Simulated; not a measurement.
Results of r²SCAN-D4 (PAW) for antifluorite Na2Se.

Settings: plane-wave cutoff 560 eV, 8×8×8 k mesh, Fermi–Dirac smearing 0.01 eV, scalar-relativistic PAW data made under PBE.

Pressure at four volumes; x = ln(V/25.793 Å³). One pressure is withheld.

```csv
V (Å³/atom),x,P (GPa)
24.245,-0.0619,1.894
25.793,0.0000,0.001
26.825,0.0392,-0.965
27.341,0.0583,?
```

Task: Pass a parabola P(x) through the three rows shown, estimate the bulk modulus and its pressure derivative near zero pressure, and predict the withheld pressure.

Result: Slopes between the rows: (0.001 − (1.894))/(0.0000 − (-0.0619)) = -30.58 and (-0.965 − (0.001))/(0.0392 − (0.0000)) = -24.64 GPa. Their difference over the span 0.1011 is c = 5.94/0.1011 = 58.8 GPa, so P(x) = 1.894 + (-30.58)(x − (-0.0619)) + 58.8 (x − (-0.0619))(x − (0.0000)). At the middle row B = −dP/dx = −[-30.58 + 58.8 × 0.0619] = 26.9 GPa, and B′ = dB/dP = 2c/B = 4.4. At x = 0.0583 the parabola gives -1.370 GPa; the run gives -1.376 GPa. The Birch–Murnaghan fit to the energies at all volumes has B0 = 26.8 GPa and B′ = 4.3.
